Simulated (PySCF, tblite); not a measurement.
# BH₂Cl− (doublet): changes of charge

What do calculations give for the changes of charge of BH₂Cl− (doublet) (`[BH2-]Cl`)?

Programs: tblite 0.8.0 and PySCF 2.14.0, with routines of our own; each step states its level. All values are computed. Atoms count from 0.

## Step 1: The starting structure

4 atoms, charge -1, multiplicity 2; geometry from: start built from the parent or by distance geometry.

## Step 2: Relaxing the molecule with GFN2-xTB

The job: settings as JSON, then the geometry in Å.

```
{"job": {"kind": "relax", "xc": "GFN2-xTB", "basis": "xTB"}, "charge": -1, "multiplicity": 2}
B     -0.172100    -0.017000     0.323900
Cl     1.598500    -0.027700    -0.097300
H     -0.640500     0.980300    -0.120700
H     -0.765500    -0.926000    -0.151700
```

On the command line:

```sh
> OMP_NUM_THREADS=1 python redox_run.py task.json out
```

One launch serves the whole session: the jobs run in the order shown.

Standard output:

```text
step      E/eV     max force
  0    -189.20198    0.962
  1    -189.24236    0.681
  2    -189.29431    0.368
  3    -189.29969    0.317
  4    -189.30399    0.216
  5    -189.30615    0.147
  6    -189.30727    0.120
  7    -189.30790    0.090
  8    -189.30823    0.048
  9    -189.30833    0.022
 10    -189.30836    0.019
 11    -189.30838    0.019
 12    -189.30840    0.014
 13    -189.30841    0.010
```

Step by step:

```tsv
step	energy from step 0 (eV)	largest force (eV/Å)
0	0.0000	0.9623
1	-0.0404	0.6812
2	-0.0923	0.3680
3	-0.0977	0.3166
4	-0.1020	0.2164
5	-0.1042	0.1473
6	-0.1053	0.1198
7	-0.1059	0.0895
8	-0.1063	0.0483
9	-0.1064	0.0222
10	-0.1064	0.0188
11	-0.1064	0.0191
12	-0.1064	0.0144
13	-0.1064	0.0095
```

Close pairs (by a distance rule), those that changed most:

```tsv
bond	before (Å)	after (Å)	change (Å)
B0–Cl1	1.820	1.924	+0.104
B0–H3	1.185	1.212	+0.027
B0–H2	1.188	1.212	+0.024
```

The final coordinates are the input of the step that follows.

## Step 3: Infrared spectrum with GFN2-xTB

The job: settings as JSON, then the geometry in Å.

```
{"job": {"kind": "ir", "xc": "GFN2-xTB", "basis": "xTB"}, "charge": -1, "multiplicity": 2}
B     -0.226776     0.004207     0.309906
Cl     1.650539    -0.056799    -0.105698
H     -0.663162     1.056837    -0.103959
H     -0.740133    -0.994700    -0.145957
```

Standard output:

```text
mode    cm-1     km/mol
  1     442.8      5.95
  2     815.7    109.54
  3     838.9     16.58
  4    1114.2    304.09
  5    2169.4    528.48
  6    2241.7    251.50
ZPE 45.594  H(298)-E 56.654  G(298)-E -18.183 kJ/mol  S 251.01 J/(mol K)
```

The strongest bands and the atoms that carry them (share of the mass-weighted mode):

```tsv
cm⁻¹	km/mol	atoms
443	6.0	B0 67 %, Cl1 27 %
816	109.5	H3 40 %, H2 39 %, B0 21 %
839	16.6	H2 45 %, H3 44 %
1114	304.1	H2 46 %, H3 46 %
2169	528.5	H2 46 %, H3 43 %, B0 11 %
2242	251.5	H3 50 %, H2 47 %
```

## Step 4: Relaxing the molecule at PBE0-D3(BJ)/ma-def2-SVP

The job: settings as JSON, then the geometry in Å.

```
{"job": {"xc": "PBE0", "basis": "ma-def2-SVP", "d3": "d3bj", "grid": 1, "kind": "geom"}, "charge": -1, "multiplicity": 2}
B     -0.226776     0.004207     0.309906
Cl     1.650539    -0.056799    -0.105698
H     -0.663162     1.056837    -0.103959
H     -0.740133    -0.994700    -0.145957
```

Standard output:

```text
step   0  E = -485.91792519  max force = 0.009725
step   1  E = -485.92001834  max force = 0.002896
step   2  E = -485.92003677  max force = 0.002440
step   3  E = -485.92005695  max force = 0.000449
step   4  E = -485.92005778  max force = 0.000105
optimisation converged
```

It took 4 s on 1 thread of Intel Xeon at 2.80GHz, shared host.

Relaxation path:

```tsv
step	energy from step 0 (eV)	largest force component (eV/Å)
0	0.0000	0.5001
1	-0.0570	0.1489
2	-0.0575	0.1255
3	-0.0580	0.0231
4	-0.0580	0.0054
```

Distances of close pairs at the start and the end, largest changes first:

```tsv
bond	before (Å)	after (Å)	change (Å)
B0–Cl1	1.924	1.896	-0.028
B0–H3	1.212	1.220	+0.008
B0–H2	1.212	1.220	+0.008
```

The next job starts from the end point, and lists it.

```tsv
at the end point	value
point group (found at 0.08 Å tolerance)	Cs
rotational constants (GHz, main isotopes)	202.3, 13.512, 12.787
⟨S²⟩	0.753
```

## Step 5: Harmonic vibrations (BH2Cl− (doublet)): PBE0-D3(BJ)/ma-def2-SVP

The job: settings as JSON, then the geometry in Å.

```
{"job": {"xc": "PBE0", "basis": "ma-def2-SVP", "d3": "d3bj", "grid": 2, "kind": "hessian"}, "charge": -1, "multiplicity": 2}
B     -0.251812     0.011204     0.137581
Cl     1.631155    -0.087247     0.335059
H     -0.631164     1.109036    -0.237085
H     -0.736925    -1.028543    -0.278542
```

Standard output:

```text
coarse grid: 3952 points
cycle   1  E = -485.8342961751  dE = -1.413e-01  |g| = 1.872e-01  |ddm| = 1.311e+00
cycle   2  E = -485.8431909995  dE = -8.895e-03  |g| = 1.889e-01  |ddm| = 7.803e-01
cycle   3  E = -485.8692407333  dE = -2.605e-02  |g| = 1.866e-02  |ddm| = 3.285e-01
cycle   4  E = -485.8694220578  dE = -1.813e-04  |g| = 1.025e-02  |ddm| = 4.425e-02
cycle   5  E = -485.8694900913  dE = -6.803e-05  |g| = 2.198e-03  |ddm| = 1.884e-02
cycle   6  E = -485.8694949056  dE = -4.814e-06  |g| = 6.845e-04  |ddm| = 8.049e-03
final grid: 33704 points
cycle   7  E = -485.9200395881  dE = -8.043e-06  |g| = 1.561e-03  |ddm| = 1.138e-02
cycle   8  E = -485.9200397705  dE = -1.823e-07  |g| = 1.524e-03  |ddm| = 5.337e-03
cycle   9  E = -485.9200414173  dE = -1.647e-06  |g| = 1.409e-04  |ddm| = 2.448e-03
cycle  10  E = -485.9200414301  dE = -1.273e-08  |g| = 4.127e-05  |ddm| = 3.450e-04
cycle  11  E = -485.9200414316  dE = -1.583e-09  |g| = 1.199e-05  |ddm| = 2.260e-04
cycle  12  E = -485.9200414319  dE = -2.394e-10  |g| = 2.209e-06  |ddm| = 1.282e-04
cycle  13  E = -485.9200414319  dE = -2.137e-11  |g| = 6.157e-07  |ddm| = 5.078e-05
converged SCF energy = -485.9200414319

mode    cm-1
  1     516.9
  2     605.8
  3     804.9
  4    1093.5
  5    2456.4
  6    2560.7
ZPE 48.079  H(298)-E 59.233  G(298)-E -15.638 kJ/mol  S 251.12 J/(mol K)
```

Wall time 15 s (1 thread of Intel Xeon at 2.80GHz, shared host); peak memory 0.62 GiB.

Zero-point energy 48.08 kJ/mol (xTB gave 45.59).

## Step 6: Single point (BH₂Cl− (doublet)): CAM-B3LYP-D3(BJ)/ma-def2-TZVP

Geometry: PBE0-D3(BJ)/ma-def2-SVP.

The job: settings as JSON, then the geometry in Å.

```
{"job": {"kind": "sp", "xc": "CAM-B3LYP", "basis": "ma-def2-TZVP", "d3": "d3bj", "grid": 2}, "charge": -1, "multiplicity": 2}
B     -0.251812     0.011204     0.137581
Cl     1.631155    -0.087247     0.335059
H     -0.631164     1.109036    -0.237085
H     -0.736925    -1.028543    -0.278542
```

Standard output:

```text
coarse grid: 3952 points
cycle   1  E = -486.2551514919  dE = -1.465e-01  |g| = 1.880e-01  |ddm| = 9.650e-01
cycle   2  E = -486.2760710454  dE = -2.092e-02  |g| = 1.562e-01  |ddm| = 4.972e-01
cycle   3  E = -486.2879183650  dE = -1.185e-02  |g| = 1.693e-02  |ddm| = 1.526e-01
cycle   4  E = -486.2881874316  dE = -2.691e-04  |g| = 5.008e-03  |ddm| = 3.885e-02
cycle   5  E = -486.2882508006  dE = -6.337e-05  |g| = 2.050e-03  |ddm| = 2.475e-02
cycle   6  E = -486.2882656523  dE = -1.485e-05  |g| = 1.155e-03  |ddm| = 1.385e-02
cycle   7  E = -486.2882718486  dE = -6.196e-06  |g| = 5.321e-04  |ddm| = 1.081e-02
final grid: 33704 points
cycle   8  E = -486.2857752534  dE = -7.508e-06  |g| = 1.732e-03  |ddm| = 7.935e-03
cycle   9  E = -486.2857765090  dE = -1.256e-06  |g| = 1.271e-03  |ddm| = 3.998e-03
cycle  10  E = -486.2857772934  dE = -7.844e-07  |g| = 2.382e-04  |ddm| = 1.778e-03
cycle  11  E = -486.2857776116  dE = -3.182e-07  |g| = 1.270e-04  |ddm| = 2.285e-03
cycle  12  E = -486.2857777623  dE = -1.507e-07  |g| = 6.294e-05  |ddm| = 2.221e-03
cycle  13  E = -486.2857777859  dE = -2.362e-08  |g| = 1.570e-05  |ddm| = 1.067e-03
cycle  14  E = -486.2857777871  dE = -1.180e-09  |g| = 5.037e-06  |ddm| = 1.965e-04
converged SCF energy = -486.2857777871
```

Wall time 2.1 s (1 thread of Intel Xeon at 2.80GHz, shared host).

## Step 7: Single point (BH₂Cl): CAM-B3LYP-D3(BJ)/ma-def2-TZVP

Geometry: PBE0-D3(BJ)/ma-def2-SVP, that of another charge or spin state.

The job: settings as JSON, then the geometry in Å.

```
{"job": {"kind": "sp", "xc": "CAM-B3LYP", "basis": "ma-def2-TZVP", "d3": "d3bj", "grid": 2}, "charge": 0, "multiplicity": 1}
B     -0.251812     0.011204     0.137581
Cl     1.631155    -0.087247     0.335059
H     -0.631164     1.109036    -0.237085
H     -0.736925    -1.028543    -0.278542
```

Standard output:

```text
coarse grid: 3952 points
cycle   1  E = -486.2367112313  dE = -1.281e-01  |g| = 2.700e-01  |ddm| = 1.197e+00
cycle   2  E = -486.2391021870  dE = -2.391e-03  |g| = 3.052e-01  |ddm| = 4.719e-01
cycle   3  E = -486.2640660410  dE = -2.496e-02  |g| = 1.849e-02  |ddm| = 2.249e-01
cycle   4  E = -486.2641764559  dE = -1.104e-04  |g| = 4.664e-03  |ddm| = 2.109e-02
cycle   5  E = -486.2641890068  dE = -1.255e-05  |g| = 8.682e-04  |ddm| = 8.734e-03
cycle   6  E = -486.2641893342  dE = -3.274e-07  |g| = 3.266e-04  |ddm| = 1.515e-03
final grid: 33704 points
cycle   7  E = -486.2616311497  dE = -5.147e-06  |g| = 2.070e-03  |ddm| = 6.811e-03
cycle   8  E = -486.2616313322  dE = -1.825e-07  |g| = 1.488e-03  |ddm| = 2.159e-03
cycle   9  E = -486.2616316671  dE = -3.349e-07  |g| = 1.715e-04  |ddm| = 1.109e-03
cycle  10  E = -486.2616316755  dE = -8.350e-09  |g| = 5.417e-05  |ddm| = 1.715e-04
converged SCF energy = -486.2616316755
```

Run time: 0.92 s. Hardware: 1 thread of Intel Xeon at 2.80GHz, shared host.

## Step 8: Optimising the geometry with GFN2-xTB

This step treats BH₂Cl, `BCl`.

The job: settings as JSON, then the geometry in Å.

```
{"job": {"kind": "relax", "xc": "GFN2-xTB", "basis": "xTB"}, "charge": 0, "multiplicity": 1}
B     -0.235600     0.005100     0.132300
Cl     1.620400    -0.078600     0.312000
H     -0.613700     1.101400    -0.233900
H     -0.739400    -1.013900    -0.299100
```

Standard output:

```text
step      E/eV     max force
  0    -185.22891    2.726
  1    -185.43897    2.231
  2    -185.61687    3.167
  3    -185.73553    0.796
  4    -185.75506    0.507
  5    -185.76914    0.365
  6    -185.77449    0.260
  7    -185.77653    0.055
  8    -185.77667    0.019
  9    -185.77669    0.015
 10    -185.77670    0.014
 11    -185.77671    0.009
```

Along the way:

```tsv
step	energy from step 0 (eV)	largest force (eV/Å)
0	0.0000	2.7263
1	-0.2101	2.2308
2	-0.3880	3.1675
3	-0.5066	0.7963
4	-0.5261	0.5071
5	-0.5402	0.3647
6	-0.5456	0.2604
7	-0.5476	0.0548
8	-0.5478	0.0187
9	-0.5478	0.0146
10	-0.5478	0.0142
11	-0.5478	0.0094
```

Distances of close pairs at the start and the end, largest changes first:

```tsv
bond	before (Å)	after (Å)	change (Å)
B0–Cl1	1.867	1.674	-0.193
B0–H2	1.216	1.172	-0.044
B0–H3	1.216	1.172	-0.044
```

The final coordinates are the input of the step that follows.

## Step 9: Vibrational analysis with GFN2-xTB

The job: settings as JSON, then the geometry in Å.

```
{"job": {"kind": "ir", "xc": "GFN2-xTB", "basis": "xTB"}, "charge": 0, "multiplicity": 1}
B     -0.122035     0.010775    -0.053539
Cl     1.501482    -0.083004     0.342952
H     -0.621056     1.066063    -0.159536
H     -0.726669    -0.979838    -0.218572
```

Standard output:

```text
mode    cm-1     km/mol
  1     797.8      1.60
  2     827.0     78.78
  3     870.1     16.05
  4    1182.3     99.07
  5    2605.0     78.17
  6    2643.7     78.93
ZPE 53.389  H(298)-E 63.905  G(298)-E -5.886 kJ/mol  S 234.08 J/(mol K)
```

Which atoms move in the most intense modes:

```tsv
cm⁻¹	km/mol	atoms
798	1.6	B0 60 %, Cl1 27 %
827	78.8	H3 37 %, H2 37 %, B0 25 %
870	16.1	H2 41 %, H3 41 %, B0 16 %
1182	99.1	H2 43 %, H3 43 %, B0 13 %
2605	78.2	H3 50 %, H2 47 %
2644	78.9	H2 46 %, H3 43 %, B0 12 %
```

## Step 10: Optimising the geometry at PBE0-D3(BJ)/ma-def2-SVP

This step treats BH2Cl, `BCl`.

The job: settings as JSON, then the geometry in Å.

```
{"job": {"xc": "PBE0", "basis": "ma-def2-SVP", "d3": "d3bj", "grid": 1, "kind": "geom"}, "charge": 0, "multiplicity": 1}
B     -0.122035     0.010775    -0.053539
Cl     1.501482    -0.083004     0.342952
H     -0.621056     1.066063    -0.159536
H     -0.726669    -0.979838    -0.218572
```

Standard output:

```text
step   0  E = -485.91124109  max force = 0.036352
step   1  E = -485.91433849  max force = 0.007532
step   2  E = -485.91446732  max force = 0.000999
step   3  E = -485.91447022  max force = 0.000056
optimisation converged
```

Run time: 2 s. Hardware: 1 thread of Intel Xeon at 2.80GHz, shared host.

Relaxation path:

```tsv
step	energy from step 0 (eV)	largest force component (eV/Å)
0	0.0000	1.8693
1	-0.0843	0.3873
2	-0.0878	0.0514
3	-0.0879	0.0029
```

Distances of close pairs at the start and the end, largest changes first:

```tsv
bond	before (Å)	after (Å)	change (Å)
B0–Cl1	1.674	1.742	+0.068
B0–H2	1.172	1.203	+0.031
B0–H3	1.172	1.203	+0.030
```

The next job starts from the end point, and lists it.

```tsv
at the end point	value
point group (found at 0.08 Å tolerance)	C2v
rotational constants (GHz, main isotopes)	222.2, 15.654, 14.623
dipole moment (D)	0.76
```

## Step 11: Harmonic vibrations (BH₂Cl, BCl): PBE0-D3(BJ)/ma-def2-SVP

The job: settings as JSON, then the geometry in Å.

```
{"job": {"xc": "PBE0", "basis": "ma-def2-SVP", "d3": "d3bj", "grid": 2, "kind": "hessian"}, "charge": 0, "multiplicity": 1}
B     -0.135585     0.012165    -0.057254
Cl     1.552422    -0.083172     0.361013
H     -0.629434     1.103692    -0.162455
H     -0.734476    -1.017588    -0.222740
```

Standard output:

```text
coarse grid: 3952 points
cycle   1  E = -485.8591326665  dE = -3.072e-02  |g| = 1.293e-01  |ddm| = 1.779e+00
cycle   2  E = -485.8592972090  dE = -1.645e-04  |g| = 1.346e-01  |ddm| = 3.122e-01
cycle   3  E = -485.8645543181  dE = -5.257e-03  |g| = 1.458e-02  |ddm| = 1.846e-01
cycle   4  E = -485.8646266138  dE = -7.230e-05  |g| = 3.935e-03  |ddm| = 2.586e-02
cycle   5  E = -485.8646313674  dE = -4.754e-06  |g| = 5.703e-04  |ddm| = 5.798e-03
final grid: 33704 points
cycle   6  E = -485.9144588579  dE = -8.411e-06  |g| = 1.603e-03  |ddm| = 9.584e-03
cycle   7  E = -485.9144593723  dE = -5.144e-07  |g| = 1.117e-03  |ddm| = 3.729e-03
cycle   8  E = -485.9144597707  dE = -3.985e-07  |g| = 1.740e-04  |ddm| = 1.455e-03
cycle   9  E = -485.9144597795  dE = -8.795e-09  |g| = 5.377e-05  |ddm| = 3.072e-04
cycle  10  E = -485.9144597803  dE = -8.066e-10  |g| = 1.001e-05  |ddm| = 7.488e-05
cycle  11  E = -485.9144597804  dE = -3.502e-11  |g| = 1.233e-06  |ddm| = 1.575e-05
converged SCF energy = -485.9144597804

mode    cm-1
  1     832.8
  2     857.2
  3     980.7
  4    1199.2
  5    2611.4
  6    2739.3
ZPE 55.151  H(298)-E 65.565  G(298)-E -4.362 kJ/mol  S 234.54 J/(mol K)
```

It took 7.9 s on 1 thread of Intel Xeon at 2.80GHz, shared host; peak memory 0.6 GiB.

Zero-point energy 55.15 kJ/mol (xTB gave 53.39).

## Step 12: Single point (BH₂Cl− (doublet)): CAM-B3LYP-D3(BJ)/ma-def2-TZVP

Geometry: PBE0-D3(BJ)/ma-def2-SVP, that of another charge or spin state.

The job: settings as JSON, then the geometry in Å.

```
{"job": {"kind": "sp", "xc": "CAM-B3LYP", "basis": "ma-def2-TZVP", "d3": "d3bj", "grid": 2}, "charge": -1, "multiplicity": 2}
B     -0.135585     0.012165    -0.057254
Cl     1.552422    -0.083172     0.361013
H     -0.629434     1.103692    -0.162455
H     -0.734476    -1.017588    -0.222740
```

Standard output:

```text
coarse grid: 3952 points
cycle   1  E = -486.2469699805  dE =  1.441e-02  |g| = 1.953e-01  |ddm| = 1.029e+00
cycle   2  E = -486.2670846683  dE = -2.011e-02  |g| = 1.722e-01  |ddm| = 6.453e-01
cycle   3  E = -486.2837264269  dE = -1.664e-02  |g| = 1.841e-02  |ddm| = 1.992e-01
cycle   4  E = -486.2840654166  dE = -3.390e-04  |g| = 9.361e-03  |ddm| = 5.646e-02
cycle   5  E = -486.2841863523  dE = -1.209e-04  |g| = 3.957e-03  |ddm| = 2.960e-02
cycle   6  E = -486.2842435473  dE = -5.720e-05  |g| = 2.637e-03  |ddm| = 2.824e-02
cycle   7  E = -486.2842792054  dE = -3.566e-05  |g| = 1.270e-03  |ddm| = 2.744e-02
cycle   8  E = -486.2842915604  dE = -1.235e-05  |g| = 5.057e-04  |ddm| = 2.145e-02
cycle   9  E = -486.2842929781  dE = -1.418e-06  |g| = 8.658e-05  |ddm| = 8.779e-03
final grid: 33704 points
cycle  10  E = -486.2814083875  dE = -7.812e-06  |g| = 1.564e-03  |ddm| = 1.406e-02
cycle  11  E = -486.2814093242  dE = -9.368e-07  |g| = 1.022e-03  |ddm| = 4.087e-03
cycle  12  E = -486.2814099065  dE = -5.823e-07  |g| = 2.678e-04  |ddm| = 2.023e-03
cycle  13  E = -486.2814101354  dE = -2.288e-07  |g| = 1.361e-04  |ddm| = 1.737e-03
cycle  14  E = -486.2814103501  dE = -2.147e-07  |g| = 9.083e-05  |ddm| = 2.929e-03
cycle  15  E = -486.2814104029  dE = -5.279e-08  |g| = 2.501e-05  |ddm| = 1.718e-03
cycle  16  E = -486.2814104065  dE = -3.672e-09  |g| = 8.687e-06  |ddm| = 3.763e-04
converged SCF energy = -486.2814104065
```

Run time: 2.1 s. Hardware: 1 thread of Intel Xeon at 2.80GHz, shared host; peak memory 0.39 GiB.

## Step 13: Single point (BH₂Cl, BCl): CAM-B3LYP-D3(BJ)/ma-def2-TZVP

Geometry: PBE0-D3(BJ)/ma-def2-SVP.

The job: settings as JSON, then the geometry in Å.

```
{"job": {"kind": "sp", "xc": "CAM-B3LYP", "basis": "ma-def2-TZVP", "d3": "d3bj", "grid": 2}, "charge": 0, "multiplicity": 1}
B     -0.135585     0.012165    -0.057254
Cl     1.552422    -0.083172     0.361013
H     -0.629434     1.103692    -0.162455
H     -0.734476    -1.017588    -0.222740
```

Standard output:

```text
coarse grid: 3952 points
cycle   1  E = -486.2723339336  dE = -1.095e-02  |g| = 2.012e-01  |ddm| = 1.250e+00
cycle   2  E = -486.2774125755  dE = -5.079e-03  |g| = 1.896e-01  |ddm| = 3.321e-01
cycle   3  E = -486.2864542758  dE = -9.042e-03  |g| = 1.632e-02  |ddm| = 1.445e-01
cycle   4  E = -486.2865316314  dE = -7.736e-05  |g| = 3.255e-03  |ddm| = 1.897e-02
cycle   5  E = -486.2865374899  dE = -5.858e-06  |g| = 5.179e-04  |ddm| = 6.821e-03
final grid: 33704 points
cycle   6  E = -486.2834716150  dE = -6.343e-06  |g| = 2.210e-03  |ddm| = 1.534e-02
cycle   7  E = -486.2834718101  dE = -1.951e-07  |g| = 1.543e-03  |ddm| = 2.350e-03
cycle   8  E = -486.2834721701  dE = -3.600e-07  |g| = 1.718e-04  |ddm| = 1.128e-03
cycle   9  E = -486.2834721783  dE = -8.251e-09  |g| = 4.577e-05  |ddm| = 1.604e-04
converged SCF energy = -486.2834721783
```

It took 0.87 s on 1 thread of Intel Xeon at 2.80GHz, shared host; peak memory 0.39 GiB.

## Step 14: Single point (BH2Cl (triplet)): CAM-B3LYP-D3(BJ)/ma-def2-TZVP

Geometry: PBE0-D3(BJ)/ma-def2-SVP, that of another charge or spin state.

The job: settings as JSON, then the geometry in Å.

```
{"job": {"kind": "sp", "xc": "CAM-B3LYP", "basis": "ma-def2-TZVP", "d3": "d3bj", "grid": 2}, "charge": 0, "multiplicity": 3}
B     -0.251812     0.011204     0.137581
Cl     1.631155    -0.087247     0.335059
H     -0.631164     1.109036    -0.237085
H     -0.736925    -1.028543    -0.278542
```

Standard output:

```text
coarse grid: 3952 points
cycle   1  E = -486.0941593763  dE =  1.449e-02  |g| = 1.209e-01  |ddm| = 9.906e-01
cycle   2  E = -486.1012214313  dE = -7.062e-03  |g| = 1.252e-01  |ddm| = 2.258e-01
cycle   3  E = -486.1104711182  dE = -9.250e-03  |g| = 2.712e-02  |ddm| = 1.045e-01
cycle   4  E = -486.1112669095  dE = -7.958e-04  |g| = 1.093e-02  |ddm| = 3.562e-02
cycle   5  E = -486.1114950586  dE = -2.281e-04  |g| = 6.533e-03  |ddm| = 2.002e-02
cycle   6  E = -486.1115898144  dE = -9.476e-05  |g| = 4.269e-03  |ddm| = 1.339e-02
cycle   7  E = -486.1116341463  dE = -4.433e-05  |g| = 1.575e-03  |ddm| = 1.173e-02
cycle   8  E = -486.1116444320  dE = -1.029e-05  |g| = 4.223e-04  |ddm| = 7.746e-03
cycle   9  E = -486.1116449826  dE = -5.506e-07  |g| = 1.375e-04  |ddm| = 1.909e-03
final grid: 33704 points
cycle  10  E = -486.1090546976  dE = -5.884e-06  |g| = 1.190e-03  |ddm| = 4.591e-03
cycle  11  E = -486.1090549570  dE = -2.595e-07  |g| = 9.012e-04  |ddm| = 1.316e-03
cycle  12  E = -486.1090552432  dE = -2.862e-07  |g| = 1.869e-04  |ddm| = 7.525e-04
cycle  13  E = -486.1090552972  dE = -5.405e-08  |g| = 1.459e-04  |ddm| = 3.102e-04
cycle  14  E = -486.1090553268  dE = -2.961e-08  |g| = 6.324e-05  |ddm| = 2.583e-04
cycle  15  E = -486.1090553369  dE = -1.003e-08  |g| = 3.181e-05  |ddm| = 1.664e-04
cycle  16  E = -486.1090553414  dE = -4.474e-09  |g| = 1.457e-05  |ddm| = 1.472e-04
converged SCF energy = -486.1090553414
```

It took 2.2 s on 1 thread of Intel Xeon at 2.80GHz, shared host; peak memory 0.39 GiB.

## Step 15: Changes of charge: CAM-B3LYP-D3(BJ)/ma-def2-TZVP

This step combines the energies above: geometries from PBE0-D3(BJ)/ma-def2-SVP, zero-point and thermal terms from PBE0-D3(BJ)/ma-def2-SVP.

The job: settings as JSON, then the geometry in Å.

```
{"job": {"kind": "rx", "dirs": [1], "geom": {"xc": "PBE0", "basis": "ma-def2-SVP", "d3": "d3bj", "grid": 1}, "hess": 1, "level": {"xc": "CAM-B3LYP", "basis": "ma-def2-TZVP", "d3": "d3bj"}}, "charge": -1, "multiplicity": 2}
B     -0.251812     0.011204     0.137581
Cl     1.631155    -0.087247     0.335059
H     -0.631164     1.109036    -0.237085
H     -0.736925    -1.028543    -0.278542
```

Output (the driver's rows laid out field by field):

```text
ionisation and electron attachment, CAM-B3LYP-D3(BJ)/ma-def2-TZVP // PBE0-D3(BJ)/ma-def2-SVP

row 1
  change                  oxidation
  charge                  0
  multiplicity            1
  vertical_ev             0.657
  vertical_s2             0.0
  formula                 BClH2
  smiles                  BCl
  kept                    yes
  pieces                  1
  point_group             C2v
  adiabatic_electronic_ev 0.0627
  adiabatic_ev            0.136
  free_energy_ev          0.1796
  s2                      0.0
  bonds_moved             0 1 1.896 1.742; 0 2 1.22 1.203; 0 3 1.22 1.203
  charge_moved            0 B 0.585; 1 Cl 0.29
  vertical_back_ev        -0.0561
  relaxation_parent_ev    0.1188
  relaxation_ion_ev       0.5943
  reorganisation_ev       0.7131

row 2
  change                  oxidation
  charge                  0
  multiplicity            3
  vertical_ev             4.8089
  vertical_s2             2.007
  not_relaxed             yes
```

Wall time 38 s (1 thread of Intel Xeon at 2.80GHz, shared host); peak memory 0.39 GiB.

Energy taken up on oxidation, or given off on reduction (eV; adiabatic with zero-point energy):

```tsv
change	product	vertical	adiabatic	free energy	reorganisation	⟨S²⟩
oxidation (multiplicity 1)	BCl	0.66	0.14	0.18	0.71	0.00
oxidation (multiplicity 3)	–	4.81	–	–	–	–
```

On oxidation to multiplicity 1 charge changes most on B0 (+0.58 e), Cl1 (+0.29 e); the bond B0–Cl1 goes from 1.896 to 1.742 Å.

(Continued in part 2 of 3.)
